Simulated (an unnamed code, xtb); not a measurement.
Stretching the C1–H2 bond in CH2 (SMILES [CH2]) (multiplicity 3 held, fragments rigid). Energies count from the point at 1.078 Å.
Geometry at that point (charge 0, multiplicity 3):
```xyz
3

C     -0.0004     0.1031     0.0000
H     -0.9952    -0.3128     0.0000
H      0.9974    -0.3058     0.0000
```

U- levels take the lowest unrestricted solution at each point, which mixes spins at long bonds. Active spaces are followed from a long bond inwards. Levels need not reach the same state.

Frozen-core correlation.

Run with the unnamed code; xtb for the GFN methods. Values without a source in brackets are computed. The GFN methods have no spin term and hold the electronic entropy of 300 K.

```
level                                energy at R = 3.450 Å (kJ/mol)
-----------------------------------  ------------------------------
GFN2-xTB                                                      429.3
U-r2SCAN/cc-pVTZ                                              475.8
U-wB97X-V/cc-pVTZ                                             441.0
U-SCS-MP2/cc-pVTZ                                             512.4
U-CCSD/cc-pVTZ                                                502.3
CASSCF(4,4)/cc-pVTZ                                               ?
SC-NEVPT2 on CASSCF(4,4)/cc-pVTZ                              437.7
FIC-MRCISD on CASSCF(4,4)/cc-pVTZ                             437.2
FIC-MRCISD+Q on CASSCF(4,4)/cc-pVTZ                           439.7
```

Q: What belongs in the gaps?

A: 
- CASSCF(4,4)/cc-pVTZ, energy at R = 3.450 Å (kJ/mol): 395.2

Doubts at one or more of the structures used: a spin-contaminated determinant (U-r2SCAN/cc-pVTZ, U-SCS-MP2/cc-pVTZ, U-CCSD/cc-pVTZ).
